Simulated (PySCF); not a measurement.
Isomers of C5H6O.

All values: PBE0/pcSseg-1 (PySCF) at GFN2-xTB geometries, gas phase, one conformer each.

(1) Rank by HOMO energy, lowest first.
A. 2-cyclopenten-1-one (`O=C1C=CCC1`)
B. `[OH:1][CH2:2][CH:3]=[C:4]1[CH:5]=[CH:6]1` with H–O1–C2–C3 53°, O1–C2–C3–C4 -119°
C. `[CH2:1]=[C:2]=[CH:3][C:4]([CH3:5])=[O:6]` with C2–C3–C4–C5 0°
D. `Cc1ccco1`
E. `Cc1ccoc1`
F. `[O:1]=[CH:2][C@H:3]1[C@H:4]2[CH2:5][C@@H:6]12` with O1–C2–C3–C4 144°

(2) Rank by HOMO–LUMO gap, highest first.
A. 2-cyclopenten-1-one (`O=C1C=CCC1`)
B. `[CH2:1]=[CH:2][C:3](=[O:4])[CH:5]=[CH2:6]` with C1–C2–C3–O4 0°, C2–C3–C5–C6 180°
C. `Cc1ccoc1`
D. `[OH:1][CH2:2][CH:3]=[C:4]1[CH:5]=[CH:6]1` with H–O1–C2–C3 53°, O1–C2–C3–C4 -119°
E. `[CH:1]#[C:2][C@H:3]([CH3:4])[CH:5]=[O:6]` with C2–C3–C5–O6 -114°
F. `[O:1]=[CH:2][C@H:3]1[C@H:4]2[CH2:5][C@@H:6]12` with O1–C2–C3–C4 144°

(3) Rank by dipole moment, lowest first.
A. `[CH:1]#[C:2][C@H:3]([CH3:4])[CH:5]=[O:6]` with C2–C3–C5–O6 -114°
B. `Cc1ccco1`
C. `Cc1ccoc1`
D. `C1C(=O)C=CC1` (2-cyclopenten-1-one)
E. `[CH2:1]=[CH:2][CH2:3][CH:4]=[C:5]=[O:6]` with C1–C2–C3–C4 -117°, C2–C3–C4–C5 -109°
F. `[CH2:1]=[CH:2][C:3](=[O:4])[CH:5]=[CH2:6]` with C1–C2–C3–O4 0°, C2–C3–C5–C6 180°

Answers

(1) C (-7.28 eV), A (-7.10 eV), F (-6.91 eV), E (-6.47 eV), D (-6.31 eV), B (-6.18 eV).

(2) C (6.98 eV), E (6.51 eV), F (6.32 eV), A (5.76 eV), D (5.42 eV), B (5.17 eV).

(3) B (0.60 D), C (0.94 D), E (1.69 D), F (2.51 D), A (2.67 D), D (3.83 D).

All values together:

```json
{"SMILES": "O=C[C@H]1[C@H]2C[C@@H]12", "μ (D)": "3.70", "HOMO (eV)": "-6.91", "LUMO (eV)": "-0.60", "lowest IAO charge (e)": "-0.396 (O)", "highest IAO charge (e)": "+0.261 (C)", "lowest Hirshfeld charge (e)": "-0.235 (O)", "highest Hirshfeld charge (e)": "+0.124 (C)"}
{"SMILES": "O=C1C=CCC1", "μ (D)": "3.83", "HOMO (eV)": "-7.10", "LUMO (eV)": "-1.34", "lowest IAO charge (e)": "-0.423 (O)", "highest IAO charge (e)": "+0.371 (C)", "lowest Hirshfeld charge (e)": "-0.259 (O)", "highest Hirshfeld charge (e)": "+0.147 (C)"}
{"SMILES": "C#C[C@H](C)C=O", "μ (D)": "2.67", "HOMO (eV)": "-7.49", "LUMO (eV)": "-0.98", "lowest IAO charge (e)": "-0.412 (C)", "highest IAO charge (e)": "+0.280 (C)", "lowest Hirshfeld charge (e)": "-0.216 (O)", "highest Hirshfeld charge (e)": "+0.142 (C)"}
{"SMILES": "Cc1ccoc1", "μ (D)": "0.94", "HOMO (eV)": "-6.47", "LUMO (eV)": "0.51", "lowest IAO charge (e)": "-0.425 (C)", "highest IAO charge (e)": "+0.170 (H)", "lowest Hirshfeld charge (e)": "-0.115 (C)", "highest Hirshfeld charge (e)": "+0.061 (H)"}
{"SMILES": "OCC=C1C=C1", "μ (D)": "3.82", "HOMO (eV)": "-6.18", "LUMO (eV)": "-0.76", "lowest IAO charge (e)": "-0.558 (O)", "highest IAO charge (e)": "+0.342 (H)", "lowest Hirshfeld charge (e)": "-0.247 (O)", "highest Hirshfeld charge (e)": "+0.151 (H)"}
{"SMILES": "C=CCC=C=O", "μ (D)": "1.69", "HOMO (eV)": "-6.78", "LUMO (eV)": "-1.01", "lowest IAO charge (e)": "-0.383 (C)", "highest IAO charge (e)": "+0.432 (C)", "lowest Hirshfeld charge (e)": "-0.162 (O)", "highest Hirshfeld charge (e)": "+0.190 (C)"}
{"SMILES": "C=C=CC(C)=O", "μ (D)": "3.69", "HOMO (eV)": "-7.28", "LUMO (eV)": "-1.48", "lowest IAO charge (e)": "-0.479 (C)", "highest IAO charge (e)": "+0.388 (C)", "lowest Hirshfeld charge (e)": "-0.240 (O)", "highest Hirshfeld charge (e)": "+0.161 (C)"}
{"SMILES": "C=CC(=O)C=C", "μ (D)": "2.51", "HOMO (eV)": "-7.45", "LUMO (eV)": "-2.29", "lowest IAO charge (e)": "-0.431 (O)", "highest IAO charge (e)": "+0.355 (C)", "lowest Hirshfeld charge (e)": "-0.232 (O)", "highest Hirshfeld charge (e)": "+0.143 (C)"}
{"SMILES": "Cc1ccco1", "μ (D)": "0.60", "HOMO (eV)": "-6.31", "LUMO (eV)": "0.50", "lowest IAO charge (e)": "-0.435 (C)", "highest IAO charge (e)": "+0.171 (C)", "lowest Hirshfeld charge (e)": "-0.117 (C)", "highest Hirshfeld charge (e)": "+0.064 (C)"}
```

Conformers: `[O:1]=[CH:2][C@H:3]1[C@H:4]2[CH2:5][C@@H:6]12` with O1–C2–C3–C4 144°; `[CH:1]#[C:2][C@H:3]([CH3:4])[CH:5]=[O:6]` with C2–C3–C5–O6 -114°; `[OH:1][CH2:2][CH:3]=[C:4]1[CH:5]=[CH:6]1` with H–O1–C2–C3 53°, O1–C2–C3–C4 -119°; `[CH2:1]=[CH:2][CH2:3][CH:4]=[C:5]=[O:6]` with C1–C2–C3–C4 -117°, C2–C3–C4–C5 -109°; `[CH2:1]=[C:2]=[CH:3][C:4]([CH3:5])=[O:6]` with C2–C3–C4–C5 0°; `[CH2:1]=[CH:2][C:3](=[O:4])[CH:5]=[CH2:6]` with C1–C2–C3–O4 0°, C2–C3–C5–C6 180°.

Run times: 9 timed runs behind this (PBE0/pcSseg-1 NMR shielding; inputs of 12 atoms) took 10 to 24 s of wall time each (median 14 s), on one thread of Arm Neoverse N1 or Arm Neoverse V1 (where recorded). Some hosts were shared, so the times are rough.
